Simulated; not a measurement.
fcc Ni, treated with r²SCAN (plane waves, PAW).

Run with plane-wave cutoff 600 eV, 20×20×20 k mesh, Fermi–Dirac smearing 0.1 eV, finite displacements, spin-polarised with parallel moments, scalar-relativistic PAW data made under PBE.

Computed at the level's own relaxed cell.

Harmonic phonon frequencies (cm⁻¹; i marks an imaginary mode):

```csv
q point,frequencies
X,221 221 300
L,(withheld)
```

### Question
What belongs in the gaps?

### Answer

- L, frequencies: 157 157 303

No imaginary mode appears at these points.
